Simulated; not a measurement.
A nudged elastic band was laid between two geometries of CH8AlN (11 atoms, charge 0, multiplicity 1).

The calculation used RKS PBE-D4/6-31G*.

```yaml
movable_images: 5
climbing_image: yes
spring: 5.0 eV/Å²
optimiser: quadratic models (default)
start_path: through a guess of the saddle point
force_threshold: 0.05 eV/Å
iteration_limit: 60
end_points: relaxed
```

Initial state:

```xyz
11
Properties=species:S:1:pos:R:3
Al -0.074 -0.238 0.433
C 0.067 0.439 2.300
H -0.834 0.225 2.907
H 0.939 0.029 2.845
H 0.189 1.538 2.310
H 1.277 -0.289 -0.466
H -1.465 0.011 -0.366
N -0.288 -2.299 0.751
H -0.418 -2.791 -0.141
H 0.539 -2.702 1.208
H -1.102 -2.511 1.342
```

Final state:

```xyz
11
Properties=species:S:1:pos:R:3
Al 0.060 -0.793 -0.243
C -0.179 0.230 2.787
H -0.881 0.456 3.605
H 0.854 0.420 3.113
H -0.419 0.885 1.932
H 1.550 -0.218 -0.153
H -1.237 0.062 -0.632
N -0.163 -2.552 0.017
H -1.055 -3.040 -0.051
H 0.587 -3.206 0.236
H -0.287 -0.832 2.510
```

Q: What changes between the two ends?

A: Bonds broken: Al1–C2, N8–H11. Bonds formed: C2–H11. CH8AlN becomes AlH4N + CH4.

Q: Give the energies along the band, and the barrier.

A: The forces met the threshold. The highest image is number 3 of 0 to 6, 1.27 eV above the first end and 1.13 eV above the last; the last end lies 0.14 eV above the first. A vibrational analysis at the climbing image gives one clearly imaginary mode, 1315i cm⁻¹: a first-order saddle point. The orbitals stay closed-shell, which can raise the energy where a bond breaks towards radicals; this wasn't checked here.

| image | path coordinate (Å) | energy (eV) | Al1–C2 (Å) | N8–H11 (Å) | C2–H11 (Å) |
| --- | --- | --- | --- | --- | --- |
| 0 | 0.00 | 0.00 | 1.99 | 1.03 | 3.31 |
| 1 | 0.94 | 0.02 | 1.99 | 1.03 | 3.01 |
| 2 | 1.87 | 0.19 | 2.00 | 1.03 | 2.31 |
| 3 | 2.81 | 1.27 | 2.19 | 1.37 | 1.43 |
| 4 | 3.61 | 0.35 | 2.68 | 2.13 | 1.12 |
| 5 | 4.40 | 0.16 | 3.07 | 2.67 | 1.10 |
| 6 | 5.20 | 0.14 | 3.21 | 3.03 | 1.10 |

Q: What is the geometry of the highest image?

A: 
```xyz
11
Properties=species:S:1:pos:R:3
Al -0.019 -0.411 0.142
C -0.116 -0.001 2.289
H -1.038 -0.038 2.895
H 0.761 -0.103 2.949
H -0.073 1.047 1.911
H 1.458 -0.014 -0.341
H -1.364 0.167 -0.515
N -0.177 -2.251 0.733
H -1.047 -2.777 0.613
H 0.621 -2.891 0.713
H -0.175 -1.317 1.733
```

Q: What are the harmonic wavenumbers there?

A: 1315i, 103, 271, 347, 373, 434, 492, 603, 625, 647, 692, 720, 729, 762, 1251, 1316, 1447, 1531, 1548, 1773, 1866, 1874, 2919, 3030, 3087, 3443, 3550 cm⁻¹.

Run time: 2.5 min on 1 thread of Arm Neoverse V2, with other jobs on the host, peak memory 0.1 GiB.
